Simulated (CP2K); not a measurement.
# B3LYP/6-31G(d) (spherical functions) run of CF+ (SMILES [C+]F)

What is the vertical ionisation energy of CF+ at B3LYP/6-31G* (spherical functions)? 

Program for the calculation: CP2K 2026.2.

5 further runs of the same task are left out: 2 that didn't finish, 3 set aside as unsound or not needed.

## Step 1: The structure to begin with

CF+ has 2 atoms, charge +1, and is taken as a singlet. SMILES: `[C+]F`. Geometry: relaxed at PBE0-D4/def2-TZVP.

Bond lengths: C1–F2 1.153 Å.

## Step 2: A single-point energy at B3LYP/6-31G(d) (spherical functions)

Contents of run.inp:

```
&FORCE_EVAL
    METHOD QUICKSTEP
    &DFT
        BASIS_SET_FILE_NAME ./6_31gs.basis
        POTENTIAL_FILE_NAME POTENTIAL
        CHARGE 1
        ! Quickstep
        &QS
            METHOD GAPW
            EPS_DEFAULT 1.0E-10
        &END QS
        &MGRID
            CUTOFF 280
            REL_CUTOFF 50
            NGRIDS 4
        &END MGRID
        ! cluster boundary conditions
        &POISSON
            PERIODIC NONE
            POISSON_SOLVER MULTIPOLE
        &END POISSON
        &SCF
            SCF_GUESS ATOMIC
            EPS_SCF 1.0E-07
            MAX_SCF 100
            ADDED_MOS 10
            &DIAGONALIZATION
                ALGORITHM STANDARD
            &END DIAGONALIZATION
            &MIXING
                METHOD DIRECT_P_MIXING
                ALPHA 0.4
            &END MIXING
        &END SCF
        &XC
            &XC_FUNCTIONAL
                &HYB_GGA_XC_B3LYP
                &END HYB_GGA_XC_B3LYP
            &END XC_FUNCTIONAL
            ! exact exchange
            &HF
                FRACTION 0.2
                &SCREENING
                    EPS_SCHWARZ 1.0E-10
                &END SCREENING
                &MEMORY
                    MAX_MEMORY 1050
                &END MEMORY
            &END HF
        &END XC
        &PRINT
            &MOMENTS
                PERIODIC F
                REFERENCE COM
                MAX_MOMENT 1
            &END MOMENTS
            &MO ON
                ENERGIES T
                OCCUPATION_NUMBERS T
                NDIGITS 6
                &EACH
                    QS_SCF 0
                &END EACH
                ADD_LAST NUMERIC
            &END MO
            &LOWDIN ON
            &END LOWDIN
            &HIRSHFELD OFF
            &END HIRSHFELD
            &MO_MOLDEN ON
                NDIGITS 8
            &END MO_MOLDEN
        &END PRINT
    &END DFT
    ! structure
    &SUBSYS
        &CELL
            ABC 8 7.3 7.5
            PERIODIC NONE
        &END CELL
        &COORD
            C      0.492270    -0.160830     0.253170
            F     -0.492270     0.160830    -0.253170
        &END COORD
        &TOPOLOGY
            &CENTER_COORDINATES
            &END CENTER_COORDINATES
        &END TOPOLOGY
        &KIND C
            BASIS_SET 6-31Gs
            POTENTIAL ALL
            LEBEDEV_GRID 194
            RADIAL_GRID 100
        &END KIND
        &KIND F
            BASIS_SET 6-31Gs
            POTENTIAL ALL
            LEBEDEV_GRID 194
            RADIAL_GRID 100
        &END KIND
    &END SUBSYS
&END FORCE_EVAL
&GLOBAL
    PROJECT run
    RUN_TYPE ENERGY
    PRINT_LEVEL MEDIUM
&END GLOBAL
```

The run is started by

```bash
OMP_NUM_THREADS=1 cp2k.psmp run.inp > run.out
```

Output:

```text
CP2K| version string:                                       CP2K version 2026.2
[...]
 GLOBAL| Method name                                                        CP2K
[...]
 GLOBAL| Run type                                                         ENERGY
[...]
 DFT| Spin restricted Kohn-Sham (RKS) calculation                            RKS
 DFT| Multiplicity                                                             1
[...]
 DFT| Charge                                                                   1
[...]
 FUNCTIONAL| HYB_GGA_XC_B3LYP:
[...]
 QS| Method:                                                                GAPW
[...]
 QS| Density cutoff [a.u.]:                                                140.0
[...]
 QS| Relative density cutoff [a.u.]:                                        25.0
[...]
                             - Atoms:                                          2
[...]
                             - Spherical basis functions:                     28
[...]
 Number of electrons:                                                         14
[...]
     1 P_Mix/Diag. 0.40E+00    1.6     0.39883330      -132.5476598077 -1.33E+02
[...]
    12 DIIS/Diag.  0.83E-07    0.9     0.00000009      -137.4336126217 -5.68E-13
  *** SCF run converged in    12 steps ***
[...]
  Overlap energy of the core charge distribution:               0.00000298560462
  Self energy of the core charge distribution:               -133.67613630384938
  Core Hamiltonian energy:                                    -12.89562553500211
  Hartree energy:                                              21.19231170994533
  Exchange-correlation energy:                                 -4.02926312211513
  Hartree-Fock Exchange energy:                                -2.95663532229090
[...]
                     Mulliken Population Analysis
 #  Atom  Element  Kind  Atomic population                           Net charge
       1     C        1          5.236307                              0.763693
       2     F        2          8.763693                              0.236307
 # Total charge                             14.000000                  1.000000
[...]
  Dipole moment [Debye]
    X=  0.8315658E+00 Y= -0.2699627E+00 Z=  0.4258912E+00  Total=      0.9725044
 ENERGY| Total FORCE_EVAL ( QS ) energy [hartree]           -137.433612621737723
[...]
```

Run time: 13 s. Hardware: 1 thread of Intel Xeon at 2.70GHz, shared host; peak memory 0.37 GiB.

## Step 3: Doublet [CF]2+ at the same level

Contents of molecule.xyz:

```xyz
2

C      0.492270    -0.160830     0.253170
F     -0.492270     0.160830    -0.253170
```

Contents of gas.inp:

```
&FORCE_EVAL
 METHOD Quickstep
 &DFT
  BASIS_SET_FILE_NAME ./6_31gs.basis
  POTENTIAL_FILE_NAME POTENTIAL
  CHARGE 2
  MULTIPLICITY 2
  UKS T
  &QS
   METHOD GAPW
   EPS_DEFAULT 1.0E-10
  &END QS
  &MGRID
   CUTOFF 280
   REL_CUTOFF 50
   NGRIDS 4
  &END MGRID
  &POISSON
   PERIODIC NONE
   POISSON_SOLVER MULTIPOLE
  &END POISSON
  &SCF
   SCF_GUESS ATOMIC
   EPS_SCF 1.0E-07
   MAX_SCF 60
   ADDED_MOS 3
   &DIAGONALIZATION
    ALGORITHM STANDARD
   &END DIAGONALIZATION
   &MIXING
    METHOD DIRECT_P_MIXING
    ALPHA 0.4
   &END MIXING
  &END SCF
  &XC
   &XC_FUNCTIONAL
    &HYB_GGA_XC_B3LYP
    &END HYB_GGA_XC_B3LYP
   &END XC_FUNCTIONAL
   &HF
    FRACTION 0.2
    &SCREENING
     EPS_SCHWARZ 1.0E-10
    &END SCREENING
    &MEMORY
     MAX_MEMORY 1050
    &END MEMORY
   &END HF
  &END XC
  &PRINT
   &MOMENTS
    PERIODIC F
    REFERENCE COM
    MAX_MOMENT 1
   &END MOMENTS
   &MO ON
    ENERGIES T
    OCCUPATION_NUMBERS T
    NDIGITS 6
    &EACH
     QS_SCF 0
    &END EACH
    ADD_LAST NUMERIC
   &END MO
   &LOWDIN ON
   &END LOWDIN
   &HIRSHFELD OFF
   &END HIRSHFELD
   &MO_MOLDEN ON
    NDIGITS 8
   &END MO_MOLDEN
  &END PRINT
 &END DFT
 &SUBSYS
  &CELL
   ABC 8 7.3 7.5
   PERIODIC NONE
  &END CELL
  &TOPOLOGY
   COORD_FILE_NAME molecule.xyz
   COORD_FILE_FORMAT XYZ
   &CENTER_COORDINATES
   &END CENTER_COORDINATES
  &END TOPOLOGY
  &KIND C
   BASIS_SET 6-31Gs
   POTENTIAL ALL
   LEBEDEV_GRID 194
   RADIAL_GRID 100
  &END KIND
  &KIND F
   BASIS_SET 6-31Gs
   POTENTIAL ALL
   LEBEDEV_GRID 194
   RADIAL_GRID 100
  &END KIND
 &END SUBSYS
&END FORCE_EVAL
&GLOBAL
 PROJECT_NAME gas
 RUN_TYPE ENERGY
 PRINT_LEVEL MEDIUM
&END GLOBAL
```

The run is started by

```bash
OMP_NUM_THREADS=1 cp2k.psmp gas.inp > gas.out
```

Output:

```text
CP2K| version string:                                       CP2K version 2026.2
[...]
 GLOBAL| Method name                                                        CP2K
[...]
 GLOBAL| Run type                                                         ENERGY
[...]
 DFT| Spin unrestricted (spin-polarized) Kohn-Sham calculation               UKS
 DFT| Multiplicity                                                             2
[...]
 DFT| Charge                                                                   2
[...]
 FUNCTIONAL| HYB_GGA_XC_B3LYP:
[...]
 QS| Method:                                                                GAPW
[...]
 QS| Density cutoff [a.u.]:                                                140.0
[...]
 QS| Relative density cutoff [a.u.]:                                        25.0
[...]
                             - Atoms:                                          2
[...]
                             - Spherical basis functions:                     28
[...]
 Number of electrons:                                                          7
[...]
     1 P_Mix/Diag. 0.40E+00    2.1     0.37313970      -126.2035703352 -1.26E+02
[...]
    18 DIIS/Diag.  0.18E-06    2.2     0.00000005      -136.4779185405 -4.18E-12
  *** SCF run converged in    18 steps ***
[...]
  Overlap energy of the core charge distribution:               0.00000298560462
  Self energy of the core charge distribution:               -133.67613630384938
  Core Hamiltonian energy:                                    -13.64304922131123
  Hartree energy:                                              22.51876806511943
  Exchange-correlation energy:                                 -3.73596729209605
  Hartree-Fock Exchange energy:                                -2.87429917958998
[...]
  Ideal and single determinant S**2 :                    0.750000       0.759602
[...]
                     Mulliken Population Analysis
 #  Atom  Element  Kind  Atomic population (alpha,beta) Net charge  Spin moment
       1     C        1         2.769125     1.726992     1.503883     1.042133
       2     F        2         4.230875     4.273008     0.496117    -0.042133
 # Total charge and spin        7.000000     6.000000     2.000000     1.000000
[...]
  Dipole moment [Debye]
    X=  0.3639747E+01 Y= -0.1189574E+01 Z=  0.1872344E+01  Total=      4.2624538
 ENERGY| Total FORCE_EVAL ( QS ) energy [hartree]           -136.477918540534745
[...]
```

Run time: 29 s. Hardware: 1 thread of Intel Xeon at 2.70GHz, shared host; peak memory 0.42 GiB.

## Step 4: Outcome

Level: B3LYP/6-31G* (spherical functions).

| quantity | value |
| --- | --- |
| singlet CF+: total energy | -137.43361 Eh |
| singlet CF+: HOMO energy | -21.66 eV |
| singlet CF+: LUMO energy | -12.84 eV |
| singlet CF+: HOMO–LUMO gap | 8.82 eV |
| doublet [CF]2+: total energy | -136.47792 Eh |
| doublet [CF]2+: HOMO energy (highest over α and β) | -36.76 eV |
| doublet [CF]2+: LUMO energy (lowest over α and β) | -29.92 eV |
| doublet [CF]2+: ⟨S²⟩ | 0.760 |
| vertical ionisation energy (to the doublet dication) | 26.006 eV |

The vertical ionisation energy comes to 26.01 eV (2509 kJ/mol). The negative HOMO energy of the first species, 21.66 eV, lies 4.34 eV below that difference.
